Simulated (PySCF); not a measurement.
A molecule has these computed properties:

| Item | Value |
|---|---|
| mean static polarisability (CAM-B3LYP/def2-TZVPD, PySCF; gas phase, geometry B3LYP-D3(BJ)/def2-SVP) | 60.2 bohr³ |
| mean static polarisability (PBE/def2-TZVPD, PySCF; gas phase, geometry PBE0-D3(BJ)/def2-SVP) | 61.9 bohr³ |
| orbital gap (CAM-B3LYP/def2-TZVPD, PySCF; gas phase, geometry B3LYP-D3(BJ)/def2-SVP) | 7.22 eV |
| mean static polarisability (r2SCAN/def2-TZVPD, PySCF; gas phase, geometry PBE0-D3(BJ)/def2-SVP) | 60.2 bohr³ |
| orbital gap (PBE/def2-TZVPD, PySCF; gas phase, geometry PBE0-D3(BJ)/def2-SVP) | 2.99 eV |
| highest occupied level (CAM-B3LYP/def2-TZVPD, PySCF; gas phase, geometry B3LYP-D3(BJ)/def2-SVP) | -16.26 eV |
| orbital gap (r2SCAN/def2-TZVPD, PySCF; gas phase, geometry PBE0-D3(BJ)/def2-SVP) | 3.52 eV |
| highest occupied level (PBE/def2-TZVPD, PySCF; gas phase, geometry PBE0-D3(BJ)/def2-SVP) | -13.56 eV |
| highest occupied level (r2SCAN/def2-TZVPD, PySCF; gas phase, geometry PBE0-D3(BJ)/def2-SVP) | -13.88 eV |

Problem. To which candidate do these values belong?
A. Cl2OTa+ (SMILES [O]=[Ta+]([Cl])[Cl])
B. ClSn+ (SMILES [Cl][Sn+])
C. C2H6O (SMILES CCO)
D. BeBrCl (SMILES [Cl][Be][Br])

Solution. A, Cl2OTa+ (SMILES [O]=[Ta+]([Cl])[Cl]). The others differ: ClSn+ (SMILES [Cl][Sn+]) has mean static polarisability 40.9 bohr³ (r2SCAN/def2-TZVPD, PySCF; gas phase, geometry PBE0-D3(BJ)/def2-TZVP) and orbital gap 4.68 eV (r2SCAN/def2-TZVPD, PySCF; gas phase, geometry PBE0-D3(BJ)/def2-TZVP); BeBrCl (SMILES [Cl][Be][Br]) has highest occupied level -10.37 eV (CAM-B3LYP/def2-TZVPD, PySCF; gas phase, geometry r2SCAN-D4/def2-TZVP) and orbital gap 10.30 eV (CAM-B3LYP/def2-TZVPD, PySCF; gas phase, geometry r2SCAN-D4/def2-TZVP); C2H6O (SMILES CCO) has highest occupied level -6.25 eV (PBE/def2-TZVPD, PySCF; gas phase, geometry B3LYP-D3(BJ)/def2-TZVP) and orbital gap 5.84 eV (PBE/def2-TZVPD, PySCF; gas phase, geometry B3LYP-D3(BJ)/def2-TZVP).
